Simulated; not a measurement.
Job for the program: R-r2SCAN/def2-TZVPPD on H2O (SMILES O) with ghost functions, monomers drawn apart or pushed together. Files ending in .json are basis or fitting sets from the Basis Set Exchange.

Input:
```yaml
crystal:
  periodic: [false, false, false]
  atoms:
    - {symbol: O, position_ang: [0.68714879, 0.14477863, 0.20756427]}
    - {symbol: H, position_ang: [0.35833907, -0.31763342, -0.57005566]}
    - {symbol: H, position_ang: [-0.07470795, 0.59903684, 0.61143557]}
basis:
  gaussian:
    orbitals: def2-TZVPPD.json
    ghost_atoms:
      - {symbol: O, position_ang: [-0.97646565, 0.67496835, 2.68739915]}
      - {symbol: C, position_ang: [-0.32281355, -0.05980185, 3.39217177]}
      - {symbol: O, position_ang: [0.71619323, -0.78425935, 3.00656193]}
      - {symbol: H, position_ang: [-0.52970634, -0.20791617, 4.45939227]}
      - {symbol: H, position_ang: [0.87146411, -0.62470915, 2.03857504]}
hamiltonian:
  xc: {name: r2SCAN}
scf: {lower_state_search: off}
```

Program output:

```
WARN dft: RAYON_NUM_THREADS=1 ignored (pool sized by the plan → 1); use --threads N
Functional definition: r2SCAN
these checks for a lower state are left out or cut short: stability, starts, cluster_reference, orbital_swaps, neighbouring_geometries, increment
integrals: 0.11 GiB planned
926 factors; their error is unknown
mean field: 0.94 GiB planned
mean field evaluation 1: about -2074.8396 eV, gradient 5.5e1 eV
mean field evaluation 2: about -2060.0937 eV, gradient 1.0e2 eV
mean field evaluation 4: about -2079.6379 eV, gradient 8.6e-1 eV
mean field evaluation 8: about -2079.6360 eV, gradient 2.3e-1 eV
mean field -2079.63609101 eV, -76.4252167165 hartree, gradient 7.6e-6 eV, S^2 0.000000; 0 other end points of the search recorded, 0 dependent functions left out
reference -2079.63610445 eV, -76.4252172105 hartree; 5, 5 occupied and 220, 220 virtual orbitals, 926 factors
Total energy: -2079.63610445 eV, -76.4252172105 hartree
Checks for a lower state left out: stability, starts, cluster_reference, orbital_swaps, neighbouring_geometries, increment
```

The run converged.

Cost: around 2.3 core-seconds (rough).
